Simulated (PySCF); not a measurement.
Species: trifluoromethoxide anion, CF3O (charge -1).
Bonds: O1–C2, C2–F3, C2–F4, C2–F5.

The closed-shell ground state was solved at several levels (PySCF, density fitting, gas phase, non-relativistic). Geometry: PBE0-D3(BJ)/def2-SVP; no solvent, vibrations or thermal averaging. The geometry's basis has no diffuse functions, a weakness for an anion. No diffuse functions stand in pcJ-1, pcSseg-1 and pcSseg-2, which bears on an anion's orbital energies.

| level | basis functions | total energy (Eh) | HOMO (eV) | LUMO (eV) | gap (eV) |
| --- | --- | --- | --- | --- | --- |
| PBE0/pcSseg-1 | 85 | -412.5099 | -2.17 | 11.00 | 13.17 |
| CAM-B3LYP/def2-SVPD | 112 | -412.5649 | -4.34 | 5.79 | 10.13 |
| KT3/pcSseg-2 | 180 | -418.1843 | -0.94 | 7.09 | 8.03 |

Problem. Estimate the row for B3LYP/pcJ-1, a basis of 135 functions; the other rows only guide the guess.

Solution. Total energy -412.9424 Eh, HOMO -1.84 eV, LUMO 10.69 eV, gap 12.53 eV.

Problem. Over all these levels, which gives the widest orbital gap and which the narrowest?

Solution. PBE0/pcSseg-1 (global hybrid, 25 % exact exchange) has the widest, 13.17 eV, and KT3/pcSseg-2 (GGA) the narrowest, 8.03 eV. Functional and basis both differ between the two, so the spread mixes both effects.

Wall times with 5 atoms in the input: PBE0/pcSseg-1 NMR shielding, 5.5 s; B3LYP/pcJ-1 indirect spin-spin coupling, 9.5 s; TDDFT CAM-B3LYP/def2-SVPD, 18 s; KT3/pcSseg-2 NMR shielding, 18 s. They ran on one thread of Intel Xeon Platinum 8259CL. This isn't a like-for-like benchmark. The hosts were shared with other jobs, which can slow a run.
